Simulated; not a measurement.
This script for a rigid scan of one bond length of CH₅AlF (charge -1), SMILES F[CH2][AlH3-] with the DFT code, driven from Python holds a mistake.

Input file `ch5alf.xyz`:
```text
8

F     1.67010    0.20740   -1.02250
C     1.02890   -0.06380    0.17070
Al   -0.94120    0.04400   -0.09580
H     1.29990   -1.08360    0.51310
H     1.33920    0.67820    0.93470
H    -1.32990    1.51230   -0.58860
H    -1.38650   -1.02440   -1.19590
H    -1.68060   -0.27000    1.28430
```

The script, `ch5alf.py`:
```python
"""Potential curve of CH5AlF(-) along one bond."""

from dataclasses import dataclass
import warnings

import dft as az
import matplotlib.pyplot as plt
import numpy as np


@dataclass(frozen=True)
class Options:
    basis_set: str = "cc-pVDZ"
    functional: str = "B3LYP"
    charge: int = -1


opts = Options()

warnings.simplefilter("ignore", az.DeckWarning)

geometry = az.Crystal.molecule_from_extxyz("ch5alf.xyz")

symbols = [site.symbol for site in geometry.cartesian_sites]
start = np.array([site.position_ang for site in geometry.cartesian_sites])
axis = (start[6] - start[2]) / np.linalg.norm(start[6] - start[2])
moving = [6]
lengths, energies = [1.36, 1.47, 1.6, 1.76, 2.0, 2.4, 2.87, 3.51], []
for length in lengths:
    xyz = start.copy()
    xyz[moving] += (length - np.linalg.norm(start[6] - start[2])) * axis
    point = az.Crystal.molecule()
    for symbol, place in zip(symbols, xyz):
        point = point.atom(symbol, place.tolist())
    base = (
        point.calculation()
        .basis(gaussian=opts.basis_set)
        .functional(opts.functional)
        .charge(opts.charge)
        .stress()
        .spin("collinear")
    )
    r = base.run(threads=1, pin="off").report
    energies.append(r["free_energy_ev"])
    print(f"r = {length:6.3f} A  E = {energies[-1]:.5f} eV  <S^2> = {abs(r['mean_field']['state']['spin_squared']):.3f}")

print("energy above the lowest point (eV):", [round(e - min(energies), 3) for e in energies])
plt.figure(figsize=(4.5, 3))
plt.plot(lengths, np.array(energies) - min(energies), "o-")
plt.xlabel("bond length (A)")
plt.ylabel("E - E(min) (eV)")
plt.tight_layout()
plt.savefig("scan.png", dpi=100)
```

```console
$ python ch5alf.py
Traceback (most recent call last):
  File "ch5alf.py", line 43, in <module>
    r = base.run(threads=1, pin="off").report
        ~~~~~~~~^^^^^^^^^^^^^^^^^^^^^^
  ...
dft.RefusalError: invalid value for `basis.gaussian`: such a run doesn't read output.stress; remove what it names
$ echo $?
1
```
(Library frames cut from the traceback.)

Find the fault and give the corrected script.

The fault: a molecule has no stress. The change:

```diff
--- before
+++ after
@@ -39,3 +39,2 @@
         .charge(opts.charge)
-        .stress()
         .spin("collinear")
```

The mended script runs so:

Output of `python ch5alf.py`:
```text
r =  1.360 A  E = -10432.58167 eV  <S^2> = 0.000
r =  1.470 A  E = -10433.00155 eV  <S^2> = 0.000
r =  1.600 A  E = -10433.19450 eV  <S^2> = 0.000
r =  1.760 A  E = -10433.16104 eV  <S^2> = 0.000
r =  2.000 A  E = -10432.83299 eV  <S^2> = 0.000
r =  2.400 A  E = -10432.08321 eV  <S^2> = 0.000
r =  2.870 A  E = -10431.29084 eV  <S^2> = 0.000
r =  3.510 A  E = -10430.54636 eV  <S^2> = 0.178
energy above the lowest point (eV): [0.613, 0.193, 0.0, 0.033, 0.362, 1.111, 1.904, 2.648]
```

Caveats:
- Total energies depend on the basis set; only differences at equal settings carry meaning.
- The rest of the molecule is held rigid at a force-field or estimated start geometry, and the basis set is modest; single-reference methods fail as a bond breaks.
- The expectation value of S² is noticeably off S(S+1) in at least one run, so that state is spin-contaminated.
- b3lyp holds the VWN-RPA fit, as in Gaussian; the form of ORCA and Turbomole is b3lyp5.
- Anions want diffuse functions, which this basis lacks.
- It ran for 30 s on 1 thread of Arm Neoverse V1 (shared host), peak memory 0.26 GiB.
